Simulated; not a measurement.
Which isomer of CHBN gives these data?

These gas-phase data were calculated for one isomer of CHBN at B3LYP-D3(BJ)/def2-SVP (harmonic, unscaled wavenumbers; equilibrium rotational constants with average atomic masses):

* rotational constants: 955.6, 10.39, 10.28 GHz
* all wavenumbers above 1500 cm⁻¹: 2746, 2201

Candidates:

(1) `B1[C]=N1`, a doublet
(2) `[BH][N+]#[C-]`, a doublet
(3) `[BH]C#N`, a doublet

Problem. Assign the data to one candidate and say why. Where the bands don't settle it, estimate the moments of inertia from typical bond lengths.

Solution. Candidate (3). The band at 2201 cm⁻¹ lies where the C≡N stretch is expected; (1) has no mode between 2050 and 2420 cm⁻¹. The rotational constants decide the rest: (2) would give 742.8, 11.89, 11.7 GHz.

The same quantities for all candidates:

```
     rotational constants (GHz)  wavenumbers above 1500 cm⁻¹  E above the lowest, B3LYP-D3(BJ)/def2-SVP (kcal/mol)
(1)         49.18, 27.96, 17.83                   2778, 1704                                                   3.8
(2)          742.8, 11.89, 11.7                   2693, 2026                                                   0.0
(3)         955.6, 10.39, 10.28                   2746, 2201                                                   0.1
```

Harmonic stretches to hydrogen usually lie a few per cent above observed fundamentals. Open shells are spin-unrestricted. Programs: an electronic-structure code.

Time and hardware: 6 timed runs behind this (inputs of 4 atoms) took 15 to 89 s of wall time each (median 28 s), on one thread of Intel Xeon Platinum 8175M (Skylake/Cascade Lake). Launch command: `dft run input.yaml --threads 1 --pin off --max-ram 2610MiB --events-out events.jsonl --progress --plain --runs-dir runs`. The hosts were shared, and the program was a development build.
